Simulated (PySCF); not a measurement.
## Where does methyl vinyl ketone take a proton?

Parent: methyl vinyl ketone, `C=CC(C)=O` (C4H6O). Coordinates in Å; atoms count from 1 in this order:
```
C    -2.0290   -0.0656    0.2344
C    -0.8084   -0.2803   -0.2632
C     0.3944    0.3245    0.3868
C     1.7229    0.0226   -0.2573
O     0.2995    1.0172    1.3751
H    -2.1362    0.5601    1.1258
H    -2.9268   -0.4932   -0.2173
H    -0.6580   -0.8995   -1.1534
H     1.8949   -1.0654   -0.2822
H     2.5288    0.5144    0.3004
H     1.7259    0.3694   -1.3031
```

These are calculated values, ωB97X-D3(BJ)/def2-TZVP in PySCF (grid level 2) at geometries from PBE0-D3(BJ)/def2-SVP. ωB97X-D3(BJ) is ωB97X-V with D3(BJ) in place of VV10. Thermal corrections: PBE0-D3(BJ)/def2-SVP frequencies, unscaled, ideal gas at 298.15 K and 1 bar, quasi-RRHO entropy.

| site | product | PA / kcal/mol | GB / kcal/mol |
| --- | --- | --- | --- |
| O5 (carbonyl oxygen) | `C=CC(C)=[OH+]` | 202.5 | 194.9 |

PA is −ΔH and GB is −ΔG of B + H⁺ → BH⁺ in the gas phase. Sites whose products fell apart, merged with another or lost in a GFN2-xTB screen aren't listed.

In ethanol the product from O5 is solvated 53.1 kcal/mol more strongly than the parent (electrostatics only).

Measured values (NIST Chemistry WebBook, evaluated or the median of agreeing entries): proton affinity (−ΔH) 835 kJ/mol (computed 847, difference 12); gas-phase basicity (−ΔG) 803 kJ/mol (computed 815, difference 13).

Structures, frequencies and single points took 7.5 min of wall time on 1 thread of Intel Xeon Platinum 8559C (shared host), launched as `OMP_NUM_THREADS=1 python redox_run.py task.json out`.

Differences come from unrounded values, so a last digit can differ from that of the printed terms.
